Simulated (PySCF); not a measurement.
H₂O₂, charge -1, doublet, at the geometry of the source list (a state made from the parent by changing its charge; the spin is typed, not shown lowest) (in this run its highest filled SCF level lies above zero, so its values depend strongly on the basis, on diffuse functions most of all); HF/pcseg-1 (PySCF).

Here is a job for PySCF.
```python
from pyscf import gto, scf

mol = gto.Mole()
mol.atom = '''
    O    -0.635400    0.005400    0.318000
    O     0.635200    0.012700   -0.318200
    H    -1.238900   -0.026000   -0.436000
    H     1.239100    0.007900    0.436200
'''
mol.basis = 'pcseg-1'
mol.charge = -1
mol.spin = 1
mol.verbose = 4
mol.build()

mf = scf.UHF(mol)
mf.conv_tol = 1e-6
mf.kernel()
mf.analyze()
```

Output, abridged:

```
PySCF version 2.14.0

[INPUT] verbose = 4
[INPUT] num. atoms = 4
[INPUT] num. electrons = 19
[INPUT] charge = -1
[INPUT] spin (= nelec alpha-beta = 2S) = 1
[INPUT] symmetry False subgroup None
[INPUT] Mole.unit = angstrom
[INPUT] Symbol           X                Y                Z      unit          X                Y                Z       unit  Magmom
[...]
nuclear repulsion = 37.3048080088715
number of shells = 10
number of NR pGTOs = 64
number of NR cGTOs = 38
basis = pcseg-1
ecp = {}

******** <class 'pyscf.scf.uhf.UHF'> ********
method = UHF
initial guess = minao
damping factor = 0
level_shift factor = 0
DIIS = <class 'pyscf.scf.diis.CDIIS'>
diis_start_cycle = 1
diis_space = 8
diis_damp = 0
SCF conv_tol = 1e-06
SCF conv_tol_grad = None
SCF max_cycles = 50
direct_scf = True
direct_scf_tol = 1e-13
number electrons alpha = 10  beta = 9
Set gradient conv threshold to 0.001
init E= -150.641217140341

cycle= 1 E= -150.454418421437  delta_E= 0.187  |g|= 0.484  |ddm|= 2.09
cycle= 2 E= -150.513786599579  delta_E= -0.0594  |g|= 0.36  |ddm|= 1.17
cycle= 3 E= -150.558333512076  delta_E= -0.0445  |g|= 0.0369  |ddm|= 0.41
cycle= 4 E= -150.561161738058  delta_E= -0.00283  |g|= 0.0278  |ddm|= 0.205
cycle= 5 E= -150.563317664351  delta_E= -0.00216  |g|= 0.0232  |ddm|= 0.199
cycle= 6 E= -150.566594921088  delta_E= -0.00328  |g|= 0.019  |ddm|= 0.374
cycle= 7 E= -150.569662354122  delta_E= -0.00307  |g|= 0.0118  |ddm|= 0.482
cycle= 8 E= -150.570990704698  delta_E= -0.00133  |g|= 0.00572  |ddm|= 0.391
cycle= 9 E= -150.571195056518  delta_E= -0.000204  |g|= 0.00425  |ddm|= 0.235
cycle= 10 E= -150.571180780081  delta_E= 1.43e-05  |g|= 0.00365  |ddm|= 0.0867
cycle= 11 E= -150.571211179598  delta_E= -3.04e-05  |g|= 0.000904  |ddm|= 0.08
cycle= 12 E= -150.571212107639  delta_E= -9.28e-07  |g|= 0.000195  |ddm|= 0.0039
Extra cycle  E= -150.57121214744  delta_E= -3.98e-08  |g|= 0.000121  |ddm|= 0.000482
converged SCF energy = -150.57121214744  <S^2> = 0.76239211  2S+1 = 2.012354
**** SCF Summaries ****
Total Energy =                        -150.571212147440463
Nuclear Repulsion Energy =              37.304808008871468
One-electron Energy =                 -287.154358590999379
Two-electron Energy =                   99.278338434687456
Two-electron Coulomb Energy =          116.566921535356101
DFT Exchange-Correlation Energy =      -17.288583100668646
**** MO energy ****
                             alpha | beta                alpha | beta
[...]
To work with the spin densities directly, `use mulliken_meta_spin()` only printing them here.

 ** Mulliken spin pop alpha/beta on meta-lowdin orthogonal AOs **
 ** Mulliken Spin Density (per AO)  **
spin_pop of  0 O 1s       -0.00000
spin_pop of  0 O 2s        0.06415
spin_pop of  0 O 3s        0.00424
spin_pop of  0 O 2px      -0.00257
spin_pop of  0 O 2py       0.00064
spin_pop of  0 O 2pz       0.10070
spin_pop of  0 O 3px       0.00120
spin_pop of  0 O 3py      -0.00073
spin_pop of  0 O 3pz       0.00467
spin_pop of  0 O 3dxy     -0.00004
spin_pop of  0 O 3dyz      0.00015
spin_pop of  0 O 3dz^2     0.00172
spin_pop of  0 O 3dxz      0.00112
spin_pop of  0 O 3dx2-y2   -0.00010
spin_pop of  1 O 1s       -0.00000
spin_pop of  1 O 2s        0.06430
spin_pop of  1 O 3s        0.00425
spin_pop of  1 O 2px      -0.00291
spin_pop of  1 O 2py       0.00067
spin_pop of  1 O 2pz       0.10090
spin_pop of  1 O 3px       0.00119
spin_pop of  1 O 3py      -0.00074
spin_pop of  1 O 3pz       0.00469
spin_pop of  1 O 3dxy     -0.00004
spin_pop of  1 O 3dyz      0.00015
spin_pop of  1 O 3dz^2     0.00172
spin_pop of  1 O 3dxz      0.00112
spin_pop of  1 O 3dx2-y2   -0.00010
spin_pop of  2 H 1s        0.17675
spin_pop of  2 H 2s        0.14678
spin_pop of  2 H 2px       0.00079
spin_pop of  2 H 2py      -0.00002
spin_pop of  2 H 2pz      -0.00008
spin_pop of  3 H 1s        0.17743
spin_pop of  3 H 2s        0.14730
spin_pop of  3 H 2px       0.00079
spin_pop of  3 H 2py      -0.00002
spin_pop of  3 H 2pz      -0.00008
 ** Mulliken Spin Density (per atom)  **
spin density of  0 O =      0.17515
spin density of  1 O =      0.17521
spin density of  2 H =      0.32422
spin density of  3 H =      0.32542
 ** Mulliken pop alpha/beta on meta-lowdin orthogonal AOs **
 ** Mulliken pop       alpha | beta **
[...]
In total            10.00000 | 9.00000
 ** Mulliken atomic charges   ( Nelec_alpha | Nelec_beta ) **
charge of  0O =     -0.51315  (     4.34415      4.16900 )
charge of  1O =     -0.51314  (     4.34417      4.16897 )
charge of  2H =      0.01367  (     0.65528      0.33105 )
charge of  3H =      0.01262  (     0.65640      0.33098 )

WARN: System has nonzero charge -1; the dipole moment is origin-dependent.
Location of origin: [0. 0. 0.]

Dipole moment(X, Y, Z, Debye): -0.00794, -0.03309, -0.00362
```
